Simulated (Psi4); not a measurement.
# C3HF3 (3,3,3-trifluoroprop-1-yne) at wB97X-V/cc-pVDZ

Aim: the vertical ionisation energy of C3HF3 (3,3,3-trifluoroprop-1-yne) at wB97X-V/cc-pVDZ, from 2 runs. 

Program for the calculation: Psi4 1.11.

## 1. The molecule

C3HF3 has 7 atoms, charge 0, and is taken as a singlet. SMILES: `C#CC(F)(F)F`. The shape is that of a PBE0-D4/def2-TZVP optimisation.

Bond lengths: C1–C2 1.195 Å, C2–C3 1.461 Å, C3–F4 1.335 Å, C3–F5 1.335 Å, C3–F6 1.335 Å, C1–H7 1.066 Å. Angles: C1–C2–C3 180.0°, C2–C3–F4 111.2°, C2–C3–F5 111.2°, C2–C3–F6 111.2°, F4–C3–F5 107.7°, F4–C3–F6 107.7°, F5–C3–F6 107.7°, C2–C1–H7 180.0°.

## 2. A single-point energy at wB97X-V/cc-pVDZ

Input file c3hf3.py:

```python
import psi4

psi4.set_memory('2200 MB')
psi4.set_num_threads(1)
psi4.set_output_file('run.log', False)

molecule = psi4.geometry("""
0 1
C      1.240120    -1.224310     0.056870
C      0.389860    -0.384860     0.017830
C     -0.649470     0.641190    -0.029790
F     -1.829820     0.117340    -0.368360
F     -0.353670     1.586810    -0.924540
F     -0.794980     1.236310     1.156350
H      1.997970    -1.972480     0.091640
units angstrom
symmetry c1
no_reorient
no_com
""")

options = {'puream': True, 'e_convergence': 1e-09, 'd_convergence': 1e-08, 'scf_type': 'pk', 'dft_radial_points': 99, 'dft_spherical_points': 590}
psi4.set_options(options)

energy_value, wavefunction = psi4.energy("wb97x-v/cc-pVDZ", molecule=molecule, return_wfn=True)
print('E =', round(energy_value, 9))
```

On the command line:

```console
$ python c3hf3.py
```

run.log:

```text
[...]
  Running in c1 symmetry.
[...]
  Nuclear repulsion =  231.021486174478355
[...]
  Multiplicity = 1
[...]
  Nalpha       = 23
  Nbeta        = 23
[...]
    Number of basis functions: 89
[...]
   @RKS iter   1:  -414.13121621645485   -6.03444e-01   6.29903e-03 ADIIS/DIIS
[...]
   @RKS iter  11:  -414.26001552193378   -1.47793e-12   1.75877e-09 DIIS
[...]
    Orbital Energies [Eh]
    ---------------------
    Doubly Occupied:
       1A    -24.813374     2A    -24.813354     3A    -24.813350
       4A    -10.554479     5A    -10.327174     6A    -10.317969
       7A     -1.460177     8A     -1.364266     9A     -1.364263
      10A     -0.943104    11A     -0.853527    12A     -0.754487
      13A     -0.717081    14A     -0.717079    15A     -0.663916
      16A     -0.585541    17A     -0.585541    18A     -0.545780
      19A     -0.545779    20A     -0.529711    21A     -0.520825
      22A     -0.424775    23A     -0.424774
[...]
  @RKS Final Energy:  -414.26001552193378
   => Energetics <=
    Nuclear Repulsion Energy =            231.0214861744783548
    One-Electron Energy =               -1030.2616322685380510
    Two-Electron Energy =                 419.0414353503878147
    DFT Exchange-Correlation Energy =     -34.2482591877310938
    Empirical Dispersion Energy =           0.0000000000000000
    VV10 Nonlocal Energy =                  0.1869544094692020
    Total Energy =                       -414.2600155219337807
[...]
 Multipole Moments:
 ------------------------------------------------------------------------------------
     Multipole            Electronic (a.u.)      Nuclear  (a.u.)        Total (a.u.)
 ------------------------------------------------------------------------------------
 L = 1.  Multiply by 2.5417464519 to convert [e a0] to [Debye]
 Dipole X            :         36.3798232          -35.7634449            0.6163783
 Dipole Y            :        -35.9157449           35.3072272           -0.6085177
 Dipole Z            :          1.6682738           -1.6399988            0.0282749
 Magnitude           :                                                    0.8666115
[...]
```

On the terminal:

```text
E = -414.260015522
```

It took 54 s on 1 thread of AMD EPYC 9R45 (Zen 5), shared host; peak memory 1.3 GiB.

## 3. The doublet cation at the same level

Input file c3hf3.json:

```json
{
  "schema_name": "qcschema_input",
  "schema_version": 1,
  "molecule": {
    "schema_name": "qcschema_molecule",
    "schema_version": 2,
    "symbols": ["C", "C", "C", "F", "F", "F", "H"],
    "geometry": [2.34348716, -2.31361059, 0.10746872, 0.73672863, -0.72728, 0.03369382, -1.22732043, 1.21167349, -0.05629494, -3.45785866, 0.22174046, -0.69609952, -0.66833944, 2.99863631, -1.74712739, -1.50229447, 2.33628731, 2.1851848, 3.77561611, -3.72744699, 0.1731745],
    "molecular_charge": 1,
    "molecular_multiplicity": 2,
    "fix_symmetry": "c1"
  },
  "driver": "energy",
  "model": {
    "method": "wb97x-v",
    "basis": "cc-pVDZ"
  },
  "keywords": {
    "reference": "uks",
    "puream": true,
    "e_convergence": 1e-09,
    "d_convergence": 1e-08,
    "scf_type": "pk",
    "dft_radial_points": 99,
    "dft_spherical_points": 590,
    "maxiter": 100
  }
}
```

On the command line:

```console
$ psi4 --qcschema c3hf3.json -n 1 --memory 2200MB
```

stdout:

```text
[...]
  Running in c1 symmetry.
[...]
  Nuclear repulsion =  231.021486260133770
[...]
  Multiplicity = 2
[...]
  Nalpha       = 23
  Nbeta        = 22
[...]
    Number of basis functions: 89
[...]
   @UKS iter   1:  -413.71598864890882   -1.88217e-01   5.37178e-03 DIIS/ADIIS
[...]
   @UKS iter  17:  -413.82237840827543   -7.78755e-12   7.34842e-09 DIIS
[...]
   @S^2 Observed:                7.515574781E-01
[...]
    Orbital Energies [Eh]
    ---------------------
    Alpha Occupied:
       1A    -25.037605     2A    -25.032031     3A    -25.025991
       4A    -10.791749     5A    -10.696496     6A    -10.691880
       7A     -1.678050     8A     -1.582490     9A     -1.576687
      10A     -1.301228    11A     -1.133558    12A     -0.996126
      13A     -0.967170    14A     -0.935980    15A     -0.931330
      16A     -0.812756    17A     -0.800757    18A     -0.785442
      19A     -0.772477    20A     -0.764682    21A     -0.749177
      22A     -0.737423    23A     -0.729074
    Alpha Virtual:
      24A     -0.231627    25A     -0.209015    26A     -0.070989
[...]
  @UKS Final Energy:  -413.82237840827543
   => Energetics <=
    Nuclear Repulsion Energy =            231.0214862601337700
    One-Electron Energy =               -1018.6179443400344553
    Two-Electron Energy =                 407.6489181914161009
    DFT Exchange-Correlation Energy =     -34.0592158412447006
    Empirical Dispersion Energy =           0.0000000000000000
    VV10 Nonlocal Energy =                  0.1843773214538186
    Total Energy =                       -413.8223784082754264
  UHF NO Occupations:
  HONO-2 :   21  A 1.9997594
  HONO-1 :   22  A 1.9997329
[...]
 Multipole Moments:
 ------------------------------------------------------------------------------------
     Multipole            Electronic (a.u.)      Nuclear  (a.u.)        Total (a.u.)
 ------------------------------------------------------------------------------------
 L = 1.  Multiply by 2.5417464519 to convert [e a0] to [Debye]
 Dipole X            :         -1.2815772            3.8209523            2.5393751
 Dipole Y            :          1.2544875           -3.7721937           -2.5177061
 Dipole Z            :         -0.0326552            0.1752039            0.1425487
 Magnitude           :                                                    3.5787694
[...]
```

The result, in JSON:

```text
{
 "driver": "energy",
 "model": {
  "method": "wb97x-v",
  "basis": "cc-pVDZ"
 },
 "success": true,
 "return_result": -413.8223784082754,
 "properties": {
  "calcinfo_nbasis": 89,
  "calcinfo_nmo": 89,
  "calcinfo_nalpha": 23,
  "calcinfo_nbeta": 22,
  "calcinfo_natom": 7,
  "nuclear_repulsion_energy": 231.02148626013377,
  "return_energy": -413.8223784082754,
  "scf_one_electron_energy": -1018.6179443400345,
  "scf_two_electron_energy": 407.6489181914161,
  "scf_vv10_energy": 0.18437732145381863,
  "scf_xc_energy": -34.0592158412447,
  "scf_dipole_moment": [2.53937508405045, -2.517706139235425, 0.14254870296269664],
  "scf_total_energy": -413.8223784082754,
  "scf_iterations": 17
 }
}
```

It took 84 s on 1 thread of AMD EPYC 9R45 (Zen 5), shared host; peak memory 1.3 GiB.

## 4. What came out

At wB97X-V/cc-pVDZ:

```
                                          quantity          value
                       singlet C3HF3: total energy  -414.26002 Eh
                      singlet C3HF3: dipole moment         2.20 D
                        singlet C3HF3: HOMO energy      -11.56 eV
                        singlet C3HF3: LUMO energy        2.47 eV
                      singlet C3HF3: HOMO–LUMO gap       14.03 eV
                      doublet cation: total energy  -413.82238 Eh
doublet cation: HOMO energy (highest over α and β)      -19.81 eV
 doublet cation: LUMO energy (lowest over α and β)      -12.25 eV
                              doublet cation: ⟨S²⟩          0.752
vertical ionisation energy (to the doublet cation)      11.909 eV
```

The vertical ionisation energy comes to 11.91 eV (275 kcal/mol). −ε(HOMO) before ionisation, 11.56 eV, is 0.35 eV below this ionisation energy. With no_com the log's rotational constants are taken about the origin, not the centre of mass, so they aren't the molecule's.
